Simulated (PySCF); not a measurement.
# One shape, several levels: C2H6S (ethanethiol)

We compute a comparison of 6 runs (B3LYP/def2-SVPD, BHLYP/def2-SVPD, CAM-B3LYP/def2-SVPD, M06-2X/def2-SVPD, r2SCAN/def2-SVPD, revPBE/def2-SVPD) of C2H6S (ethanethiol). The job is set up through a Python script.

Program for the calculation: PySCF 2.14.0.

### 1 The system as given

The species is C2H6S (9 atoms), meant as a singlet with charge 0. As SMILES, `CCS`. The C1–C2 distance was set to 2.725 Å, away from the relaxed value. At this shape a bond of the SMILES string is far longer than usual.

Bond lengths: C2–S3 1.813 Å, C1–H4 1.091 Å, C1–H5 1.094 Å, C1–H6 1.093 Å, C2–H7 1.093 Å, C2–H8 1.092 Å, S3–H9 1.343 Å. Angles: C2–S3–H9 96.8°, S3–C2–H7 104.0°, S3–C2–H8 109.1°, H7–C2–H8 106.9°, H4–C1–H5 108.5°, H4–C1–H6 107.8°, H5–C1–H6 107.8°.

### 2 The energy at B3LYP/def2-SVPD (run 1)

Input file input.py:

```python
from pyscf import gto, dft

mol = gto.Mole()
mol.atom = [
    ('C', (-1.737518, 0.812162, -0.955864)),
    ('C', (0.639520, -0.221900, -0.114960)),
    ('S', (0.539160, -1.132170, 1.449440)),
    ('H', (-2.491418, 0.029132, -1.052754)),
    ('H', (-1.620698, 1.304022, -1.926124)),
    ('H', (-2.114678, 1.554122, -0.248154)),
    ('H', (1.015160, -0.960450, -0.827390)),
    ('H', (1.403980, 0.552440, -0.028340)),
    ('H', (0.140660, -0.099050, 2.209210)),
]
mol.verbose = 4
mol.max_memory = 1860
mol.basis = 'def2-svpd'
mol.build()

ks = dft.RKS(mol, xc='b3lyp')
ks.grids.level = 5
ks.conv_tol = 1e-10
ks.kernel()
if not ks.converged:
    ks = ks.newton().run(ks.mo_coeff, ks.mo_occ)

e_tot = ks.e_tot
print('Final energy', e_tot)
```

Launch:

```bash
$ OMP_NUM_THREADS=1 python input.py
```

The program printed:

```text
PySCF version 2.14.0

[... 79 lines left out ...]
converged SCF energy = -477.715684078445
Final energy -477.71568407844495
```

It took 24 s on 1 thread of Intel Xeon at 2.70GHz, shared host; peak memory 0.61 GiB.

### 3 A single-point energy at BHLYP/def2-SVPD (run 2)

Input file calc.py:

```python
from pyscf import gto, dft

mol = gto.M(
    atom='''
C     -3.283433     1.534764    -1.806321
C      1.208518    -0.419330    -0.217243
S      1.018865    -2.139491     2.739045
H     -4.708098     0.055052    -1.989417
H     -3.062675     2.464244    -3.639847
H     -3.996162     2.936865    -0.468943
H      1.918374    -1.814987    -1.563540
H      2.653138     1.043960    -0.053555
H      0.265809    -0.187177     4.174802
''',
    unit='bohr',
    max_memory=1860,
    charge=0,
    verbose=4,
    basis='def2-svpd',
    spin=0,
)

ks = dft.RKS(mol, xc='bhandhlyp')
ks.grids.level = 5
ks.conv_tol = 1e-10
ks.kernel()
if not ks.converged:
    ks = ks.newton().run(ks.mo_coeff, ks.mo_occ)

etot = ks.e_tot
print('E(%s) = %.9f' % ('BHLYP', etot))
```

Launch:

```bash
$ OMP_NUM_THREADS=1 python calc.py
```

The program printed:

```text
PySCF version 2.14.0

[... 79 lines left out ...]
converged SCF energy = -477.615565462745
E(BHLYP) = -477.615565463
```

Run time: 24 s. Hardware: 1 thread of Intel Xeon at 2.70GHz, shared host; peak memory 0.62 GiB.

Runs 3 to 5 aren't shown in full; the table further down has their settings and results.

### 4 A single-point energy at revPBE/def2-SVPD (run 6)

Input file input.py:

```python
from pyscf import gto, dft

mol = gto.M(
    atom=[
    ('C', (-1.737518, 0.812162, -0.955864)),
    ('C', (0.639520, -0.221900, -0.114960)),
    ('S', (0.539160, -1.132170, 1.449440)),
    ('H', (-2.491418, 0.029132, -1.052754)),
    ('H', (-1.620698, 1.304022, -1.926124)),
    ('H', (-2.114678, 1.554122, -0.248154)),
    ('H', (1.015160, -0.960450, -0.827390)),
    ('H', (1.403980, 0.552440, -0.028340)),
    ('H', (0.140660, -0.099050, 2.209210)),
],
    max_memory=1860,
    verbose=4,
    basis='def2-svpd',
)

mf = dft.RKS(mol)
mf.xc = 'revpbe'
mf.grids.level = 5
mf.conv_tol = 1e-10
mf.kernel()
if not mf.converged:
    mf = mf.newton().run(mf.mo_coeff, mf.mo_occ)

etot = mf.e_tot
print('E(%s) = %.9f' % ('REVPBE', etot))
```

Launch:

```bash
$ OMP_NUM_THREADS=1 python input.py
```

The program printed:

```text
PySCF version 2.14.0

[... 83 lines left out ...]
converged SCF energy = -477.609133086894
E(REVPBE) = -477.609133087
```

Run time: 24 s. Hardware: 1 thread of Intel Xeon at 2.70GHz, shared host; peak memory 0.61 GiB.

### 5 All runs side by side

| run | level | energy (Eh) | dipole moment (D) | HOMO energy (eV) | LUMO energy (eV) | wall time |
| --- | --- | --- | --- | --- | --- | --- |
| 1 | B3LYP/def2-SVPD | -477.715684 | 0.78 | -6.14 | -2.79 | 24 s |
| 2 | BHLYP/def2-SVPD | -477.615565 | 0.96 | -7.06 | -1.66 | 24 s |
| 3 | CAM-B3LYP/def2-SVPD | -477.636103 | 0.90 | -7.45 | -1.58 | 36 s |
| 4 | M06-2X/def2-SVPD | -477.609132 | 0.91 | -7.21 | -1.80 | 41 s |
| 5 | r2SCAN/def2-SVPD | -477.610604 | 0.80 | -5.58 | -3.28 | 41 s |
| 6 | revPBE/def2-SVPD | -477.609133 | 0.73 | -5.38 | -3.32 | 24 s |

### 6 Summary of results

```
            quantity          value
 run 6: total energy  -477.60913 Eh
run 6: dipole moment         0.73 D
  run 6: HOMO energy       -5.38 eV
  run 6: LUMO energy       -3.32 eV
run 6: HOMO–LUMO gap        2.07 eV
```

The dipole moment (its size) runs from 0.73 D (revPBE/def2-SVPD) to 0.96 D (BHLYP/def2-SVPD). The HOMO–LUMO gap runs from 2.07 eV (revPBE/def2-SVPD) to 5.87 eV (CAM-B3LYP/def2-SVPD). Totals of different functionals can't be ranked against each other. In runs 1, 2, 3, 4, 5, 6 a closed-shell determinant meets a far-stretched bond, which it describes badly. All runs together took 3.2 min, the longest 41 s.
